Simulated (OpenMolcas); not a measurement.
**singlet CH2N+, step by step**

We compute a single-point energy (UHF/STO-3G), then a single-point energy (CASSCF(4,4)/STO-3G), then the energy (CASPT2(4,4)/STO-3G), then the energy (SC-NEVPT2(4,4)/STO-3G), then the energy (MRCI(4,4)/STO-3G) of singlet CH2N+. 

Program for the calculation: OpenMolcas 26.06.

## (1) The molecule

CH2N+ has 4 atoms, charge +1, and is taken as a singlet. SMILES of the parent species: `[H]/[C]=N\[H]`. The coordinates come from a GFN2-xTB relaxation. That shape belongs to the parent species and isn't relaxed for this state.

Bond lengths: C1–N2 1.210 Å, C1–H3 1.081 Å, N2–H4 1.023 Å. Angles: C1–N2–H4 130.6°, N2–C1–H3 137.7°.

## (2) The energy at UHF/STO-3G (run 1)

File mol.xyz:

```xyz
4

C      0.385180    -0.232320     0.515520
N      0.247250     0.607200    -0.344340
H     -0.141410    -1.107130     0.869550
H     -0.491010     0.732250    -1.040720
```

File step1.inp:

```
* CH2N Hartree-Fock
>>> EXPORT MOLCAS_PRINT=2

&gateway
 baslib
 $CurrDir
 coord
 mol.xyz
 basis
 STO-3G
 group
 NoSym

&seward

&scf
 uhf
 charge
 1
 scramble
 0.25
 prorbitals
 1 1
```

The basis set STO-3G is read from a file made from the Basis Set Exchange's data (not shown).

Command:

```bash
$ export MOLCAS_MEM=1860
$ pymolcas step1.inp > step1.log
```

What it wrote:

```text
--- Start Module: gateway ---
[...]
--- Stop Module: gateway /rc=_RC_ALL_IS_WELL_ ---
--- Start Module: seward ---
[...]
      Basis functions           12
--- Stop Module: seward /rc=_RC_ALL_IS_WELL_ ---
--- Start Module: scf ---
[...]
       Convergence after  35 Iterations
[...]
::    Total SCF energy                                -91.9421781999
[...]
      Total spin, S                                     0.5327504200
[...]
      Total electronic charge=   14.000000
      Total            charge=    1.000000
[...]
      Dipole Moment (debye):
      Origin of the operator (angstrom)=    0.2658    0.1905    0.0425
                   X= -1.5004E+00               Y= -8.6907E-01               Z= -4.1761E-01           Total=  1.7835E+00
      Center of Charge (angstrom)
[...]
--- Stop Module: scf /rc=_RC_ALL_IS_WELL_ ---
[...]
```

It took 2.1 s on 1 thread of Arm Neoverse V1, shared host; peak memory 0.37 GiB.

## (3) The energy at CASSCF(4,4)/STO-3G (run 2)

mol.xyz is that of step 2.

File step2.input:

```
* CH2N CASSCF
>>> EXPORT MOLCAS_PRINT=2

&GATEWAY
 BASLIB=$CurrDir
 COORD=mol.xyz
 BASIS=STO-3G
 GROUP=NoSym

&SEWARD

&RASSCF
 FILEORB=$CurrDir/step1.UnaOrb
 SPIN=1
 NACTEL=4 0 0
 INACTIVE=5
 RAS2=4
 ORBLISTING=Nothing
```

The basis set STO-3G is read from a file made from the Basis Set Exchange's data (not shown).

Command:

```bash
$ export MOLCAS_MEM=1860
$ pymolcas step2.input > step2.log
```

What it wrote:

```text
--- Start Module: gateway ---
[...]
--- Stop Module: gateway /rc=_RC_ALL_IS_WELL_ ---
--- Start Module: seward ---
[...]
      Basis functions           12
--- Stop Module: seward /rc=_RC_ALL_IS_WELL_ ---
--- Start Module: rasscf ---
[...]
      Number of active orbitals                  4
[...]
      Spin quantum number                      0.0
[...]
      Active orbitals                            4
[...]
      Number of CSFs                            20
[...]
      Number of root(s) required                 1
[...]
      Convergence after 10 iterations
[...]
      printout of CI-coefficients larger than  0.05 for root  1
      energy=     -92.030861
      conf/sym  1111     Coeff  Weight
             1  2200  -0.94289 0.88905
             6  2020   0.21616 0.04673
            10  udud   0.16073 0.02583
            14  0202   0.15742 0.02478
            15  uudd   0.08267 0.00683
            20  0022  -0.05766 0.00333
      Natural orbitals and occupation numbers for root  1
      sym 1:   1.907382   1.862807   0.137487   0.092324
      ************************************************************************************************************************
      *                                                    Final results                                                     *
[...]
::    RASSCF root number  1 Total energy:    -92.03086055
[...]
      Total electronic charge=   14.000000
      Total            charge=    1.000000
[...]
      Dipole Moment (debye):
      Origin of the operator (angstrom)=    0.2658    0.1905    0.0425
                   X= -1.5645E+00               Y= -9.9396E-01               Z= -3.5876E-01           Total=  1.8879E+00
      Center of Charge (angstrom)
[...]
--- Stop Module: rasscf /rc=_RC_ALL_IS_WELL_ ---
[...]
```

Run time: 1.6 s. Hardware: 1 thread of Arm Neoverse V1, shared host; peak memory 0.37 GiB.

## (4) The energy at CASPT2(4,4)/STO-3G (run 3)

mol.xyz is that of step 3.

File step3.input:

```
* CH2N CASPT2
&gateway
baslib = $CurrDir
coord = mol.xyz
basis = STO-3G
group = NoSym
&seward
&rasscf
fileorb = $CurrDir/step2.RasOrb
spin = 1
nactel = 4 0 0
inactive = 5
ras2 = 4
orblisting = Nothing
&caspt2
imaginary = 0.1
frozen = 2
```

The basis set STO-3G is read from a file made from the Basis Set Exchange's data (not shown).

Command:

```bash
$ export MOLCAS_MEM=1860
$ pymolcas step3.input > step3.log
```

What it wrote:

```text
--- Start Module: gateway ---
[...]
--- Stop Module: gateway /rc=_RC_ALL_IS_WELL_ ---
[...]
      Basis functions           12
[...]
--- Start Module: rasscf ---
[...]
      Number of active orbitals                  4
[...]
      Spin quantum number                      0.0
[...]
      Active orbitals                            4
[...]
      Number of CSFs                            20
[...]
      Number of root(s) required                 1
[...]
      Convergence after  4 iterations
[...]
      printout of CI-coefficients larger than  0.05 for root  1
      energy=     -92.030861
      conf/sym  1111     Coeff  Weight
             1  2200  -0.94289 0.88905
             6  2020   0.21616 0.04673
            10  udud   0.16073 0.02583
            14  0202   0.15742 0.02478
            15  uudd   0.08267 0.00683
            20  0022  -0.05766 0.00333
      Natural orbitals and occupation numbers for root  1
      sym 1:   1.907382   1.862808   0.137486   0.092324
      ************************************************************************************************************************
      *                                                    Final results                                                     *
[...]
::    RASSCF root number  1 Total energy:    -92.03086056
[...]
      Total electronic charge=   14.000000
      Total            charge=    1.000000
[...]
      Dipole Moment (debye):
      Origin of the operator (angstrom)=    0.2658    0.1905    0.0425
                   X= -1.5645E+00               Y= -9.9396E-01               Z= -3.5877E-01           Total=  1.8879E+00
      Center of Charge (angstrom)
[...]
--- Stop Module: rasscf /rc=_RC_ALL_IS_WELL_ ---
--- Start Module: caspt2 ---
[...]
 ###    WARNING: User changed nr of frozen orbitals.                         ###
 ###############################################################################
[...]
      E2 (Variational):          -0.0633028935
      Total energy:             -92.0941634486
[...]
      Reference weight:           0.97598
[...]
::    CASPT2 Root  1     Total energy:    -92.09416345
[...]
--- Stop Module: caspt2 /rc=_RC_ALL_IS_WELL_ ---
[...]
```

Run time: 1.6 s. Hardware: 1 thread of Arm Neoverse V1, shared host; peak memory 0.37 GiB.

## (5) The energy at SC-NEVPT2(4,4)/STO-3G (run 4)

mol.xyz is that of step 4.

File step4.inp:

```
>>> EXPORT MOLCAS_PRINT=2

&gateway
 baslib = $CurrDir
 coord = mol.xyz
 basis = STO-3G
 group = NoSym

&seward

&rasscf
 fileorb = $CurrDir/step2.RasOrb
 spin = 1
 nactel = 4 0 0
 inactive = 5
 ras2 = 4
 orblisting = Nothing

&caspt2
 sc-nevpt2
 frozen = 2
```

The basis set STO-3G is read from a file made from the Basis Set Exchange's data (not shown).

Command:

```bash
$ export MOLCAS_MEM=1860
$ pymolcas step4.inp > step4.log
```

What it wrote:

```text
--- Start Module: gateway ---
[...]
--- Stop Module: gateway /rc=_RC_ALL_IS_WELL_ ---
[...]
      Basis functions           12
[...]
--- Start Module: rasscf ---
[...]
      Number of active orbitals                  4
[...]
      Spin quantum number                      0.0
[...]
      Active orbitals                            4
[...]
      Number of CSFs                            20
[...]
      Number of root(s) required                 1
[...]
      Convergence after  4 iterations
[...]
      printout of CI-coefficients larger than  0.05 for root  1
      energy=     -92.030861
      conf/sym  1111     Coeff  Weight
             1  2200  -0.94289 0.88905
             6  2020   0.21616 0.04673
            10  udud   0.16073 0.02583
            14  0202   0.15742 0.02478
            15  uudd   0.08267 0.00683
            20  0022  -0.05766 0.00333
      Natural orbitals and occupation numbers for root  1
      sym 1:   1.907382   1.862808   0.137486   0.092324
      ************************************************************************************************************************
      *                                                    Final results                                                     *
[...]
::    RASSCF root number  1 Total energy:    -92.03086056
[...]
      Total electronic charge=   14.000000
      Total            charge=    1.000000
[...]
      Dipole Moment (debye):
      Origin of the operator (angstrom)=    0.2658    0.1905    0.0425
                   X= -1.5645E+00               Y= -9.9396E-01               Z= -3.5877E-01           Total=  1.8879E+00
      Center of Charge (angstrom)
[...]
--- Stop Module: rasscf /rc=_RC_ALL_IS_WELL_ ---
--- Start Module: caspt2 ---
[...]
 ###    WARNING: User changed nr of frozen orbitals.                         ###
 ###############################################################################
[...]
      E2 (Variational):          -0.0638365083
[...]
      E2 (Variational):          -0.0635514578
      Total energy:             -92.0944120128
[...]
      Reference weight:           0.97594
[...]
::    SC-NEVPT2 Root  1     Total energy:    -92.09441201
[...]
--- Stop Module: caspt2 /rc=_RC_ALL_IS_WELL_ ---
[...]
```

It took 1.6 s on 1 thread of Arm Neoverse V1, shared host; peak memory 0.37 GiB.

## (6) A single-point energy at MRCI(4,4)/STO-3G (run 5)

mol.xyz is that of step 5.

File step5.inp:

```
>>> EXPORT MOLCAS_PRINT=2

&GATEWAY
  BasLib=$CurrDir
  Coord=mol.xyz
  Basis=STO-3G
  Group=NoSym

&SEWARD

&RASSCF
  FileOrb=$CurrDir/step2.RasOrb
  Spin=1
  Nactel=4 0 0
  Inactive=5
  Ras2=4
  OrbListing=Nothing

&MOTRA
  LumOrb
  Frozen=2

&GUGA
  Electrons=10
  Spin=1
  Inactive=3
  Active=4
  CIAll=1

&MRCI
  SDCI
```

The basis set STO-3G is read from a file made from the Basis Set Exchange's data (not shown).

Command:

```bash
$ export MOLCAS_MEM=1860
$ pymolcas step5.inp > step5.log
```

What it wrote:

```text
--- Start Module: gateway ---
[...]
--- Stop Module: gateway /rc=_RC_ALL_IS_WELL_ ---
[...]
      Basis functions           12
[...]
      Number of active orbitals                  4
[...]
      Spin quantum number                      0.0
[...]
      Active orbitals                            4
[...]
      Number of CSFs                            20
[...]
      Number of root(s) required                 1
[...]
      Convergence after  4 iterations
[...]
      printout of CI-coefficients larger than  0.05 for root  1
      energy=     -92.030861
      conf/sym  1111     Coeff  Weight
             1  2200  -0.94289 0.88905
             6  2020   0.21616 0.04673
            10  udud   0.16073 0.02583
            14  0202   0.15742 0.02478
            15  uudd   0.08267 0.00683
            20  0022  -0.05766 0.00333
      Natural orbitals and occupation numbers for root  1
      sym 1:   1.907382   1.862808   0.137486   0.092324
      ************************************************************************************************************************
      *                                                    Final results                                                     *
[...]
::    RASSCF root number  1 Total energy:    -92.03086056
[...]
      Dipole Moment (debye):
      Origin of the operator (angstrom)=    0.2658    0.1905    0.0425
                   X= -1.5645E+00               Y= -9.9396E-01               Z= -3.5877E-01           Total=  1.8879E+00
      Center of Charge (angstrom)
[...]
      *** WARNING: Default frozen orbitals is overwritten by user input.
      *** Default values:   2
[...]
--- Start Module: guga ---
[...]
--- Stop Module: guga /rc=_RC_ALL_IS_WELL_ ---
--- Start Module: mrci ---
[...]
       (But an ACPF correction will be computed)
       USE THE DEFAULT ACPF G-VALUE GFAC=  0.20000000000000001
[...]
                      CI ENERGY:   -92.11182160
[...]
                ACPF CORRECTION:    -0.00279570
[...]
      Total electronic charge=   14.000000
      Total            charge=    1.000000
[...]
     ACPF CORRECTION:     -0.00279570
[...]
  CI State   1     Total energy:    -92.11182160     QDav:     -0.00352506     QACPF:     -0.00279570
[...]
--- Stop Module: mrci /rc=_RC_ALL_IS_WELL_ ---
[...]
```

It took 1.9 s on 1 thread of Arm Neoverse V1, shared host; peak memory 0.37 GiB.

## (7) Summary of results

```
                                  quantity         value
           run 1, UHF/STO-3G: total energy  -91.94218 Eh
            run 1, UHF/STO-3G: HOMO energy     -22.09 eV
            run 1, UHF/STO-3G: LUMO energy      -5.06 eV
          run 1, UHF/STO-3G: HOMO–LUMO gap      17.04 eV
                   run 1, UHF/STO-3G: ⟨S²⟩         0.817
   run 2, CASSCF(4,4)/STO-3G: total energy  -92.03086 Eh
   run 3, CASPT2(4,4)/STO-3G: total energy  -92.09416 Eh
run 4, SC-NEVPT2(4,4)/STO-3G: total energy  -92.09441 Eh
     run 5, MRCI(4,4)/STO-3G: total energy  -92.11182 Eh
```

**Reading.** ⟨S²⟩ (run 1, UHF/STO-3G) is 0.82 where a pure singlet has 0.00: the reference is spin-contaminated. Mulliken charges (run 2, CASSCF(4,4)/STO-3G) run from -0.05 on N2 to +0.43 on H4.
